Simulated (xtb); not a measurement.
xtb input (GFN2-xTB):

```bash
xtb mol.xyz --gfn 2 --sp --chrg 0 --uhf 0
```
mol.xyz:
```
3

C      0.00728032     0.00031015     0.17491065
H     -0.01040746     0.86106198    -0.52673636
H     -0.03327446    -0.86292291    -0.52272756
```

End of the output:

```
         :::::::::::::::::::::::::::::::::::::::::::::::::::::
         ::                     SUMMARY                     ::
         :::::::::::::::::::::::::::::::::::::::::::::::::::::
         :: total energy              -2.966981224443 Eh    ::
         :: gradient norm              0.014852041284 Eh/a0 ::
         :: HOMO-LUMO gap              1.075458160858 eV    ::
         ::.................................................::
         :: SCC energy                -2.995732159215 Eh    ::
         :: -> isotropic ES           -0.006987532463 Eh    ::
         :: -> anisotropic ES         -0.001031238369 Eh    ::
         :: -> anisotropic XC          0.011161178344 Eh    ::
         :: -> dispersion             -0.000265149962 Eh    ::
         :: repulsion energy           0.028750934772 Eh    ::
         :: add. restraining           0.000000000000 Eh    ::
         :: total charge               0.000000000000 e     ::
         :::::::::::::::::::::::::::::::::::::::::::::::::::::

           -------------------------------------------------
          |                Property Printout                |
           -------------------------------------------------

    * Orbital Energies and Occupations

         #    Occupation            Energy/Eh            Energy/eV
      -------------------------------------------------------------
         1        2.0000           -0.6049359             -16.4611
         2        2.0000           -0.4793822             -13.0447
         3        2.0000           -0.4091192             -11.1327 (HOMO)
         4                         -0.3695968             -10.0572 (LUMO)
         5                          0.1336761               3.6375
         6                          0.1402150               3.8154
      -------------------------------------------------------------
                  HL-Gap            0.0395224 Eh            1.0755 eV
             Fermi-level           -0.3893580 Eh          -10.5950 eV

     #   Z          covCN         q      C6AA      α(0)
     1   6 C        1.843    -0.145    35.262     9.593
     2   1 H        0.922     0.072     2.059     2.244
     3   1 H        0.922     0.072     2.059     2.244

 Mol. C6AA /au·bohr⁶  :         77.564393
 Mol. C8AA /au·bohr⁸  :       1756.363731
 Mol. α(0) /au        :         14.081345

Wiberg/Mayer (AO) data.
largest (>0.10) Wiberg bond orders for each atom

 ---------------------------------------------------------------------------
     #   Z sym  total        # sym  WBO       # sym  WBO       # sym  WBO
 ---------------------------------------------------------------------------
     1   6 C    1.989 --     2 H    0.994     3 H    0.994
     2   1 H    0.995 --     1 C    0.994
     3   1 H    0.995 --     1 C    0.994
 ---------------------------------------------------------------------------

Topologies differ in total number of bonds
Writing topology from bond orders to xtbtopo.mol

molecular dipole:
                 x           y           z       tot (Debye)
Note: The following floating-point exceptions are signalling: IEEE_DENORMAL
normal termination of xtb
 q only:       -0.008      -0.000      -0.192
   full:       -0.029      -0.001      -0.708       1.800
molecular quadrupole (traceless):
                xx          xy          yy          xz          yz          zz
 q only:       -0.255       0.008       0.321       0.008      -0.001      -0.066
  q+dip:       -0.676       0.020       0.822       0.022      -0.003      -0.147
   full:        0.885      -0.008       0.271      -0.085      -0.002      -1.155

           -------------------------------------------------
          | TOTAL ENERGY               -2.966981224443 Eh   |
          | GRADIENT NORM               0.014852041284 Eh/α |
          | HOMO-LUMO GAP               1.075458160858 eV   |
           -------------------------------------------------

------------------------------------------------------------------------
------------------------------------------------------------------------
 total:
 SCF:
```
